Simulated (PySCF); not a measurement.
Molecule: hydrogen boron sulfide (SMILES B=S).

Molfile (atoms numbered from 1):
```
BHS
     RDKit          3D

  3  2  0  0  0  0  0  0  0  0999 V2000
   -0.1309   -0.0023   -0.0069 B   0  0  0  0  0  0  0  0  0  0  0  0
    1.4740    0.0046   -0.0232 S   0  0  0  0  0  0  0  0  0  0  0  0
   -1.3201   -0.0074    0.0051 H   0  0  0  0  0  0  0  0  0  0  0  0
  1  2  2  0
  1  3  1  0
M  END
```

Spin–spin couplings on one PBE0-D3(BJ)/def2-SVP geometry, PySCF, gas phase, non-relativistic, equivalent pairs averaged; isotopes 11B, 1H, 33S; functional B3LYP.

Question: How do the couplings (Hz) change with the basis set? Times are CPU seconds on shared hosts with different chips, so compare them loosely. Far from the basis limit: pcJ-0, 6-31G*, def2-TZVP, cc-pVTZ.

Answer: 
| basis set | functions | 1J(B1,H3) | 1J(B1,S2) | core-s |
| --- | --- | --- | --- | --- |
| pcJ-0 | 33 | 228.2 | -15.9 | 0.67 |
| 6-31G* | 34 | 252.7 | 11.9 | 1 |
| pcJ-1 | 68 | 243.9 | 7.1 | 2 |
| def2-TZVP | 74 | 231.4 | 9.7 | 1.4 |
| cc-pVTZ | 78 | 246.8 | -0.9 | 1.9 |
| pcJ-2 | 129 | 244.5 | 6.1 | 2.5 |
| aug-cc-pVTZ-J | 134 | 246.9 | 5.3 | 2.7 |

The Fermi-contact term samples the wavefunction at the nucleus, which is why sets with added tight s functions (names with J) are made for couplings.

Hardware for the timed runs behind this: one thread of Arm Neoverse V1 or Intel Xeon Platinum 8175M (where recorded). Some machines were shared with other jobs.
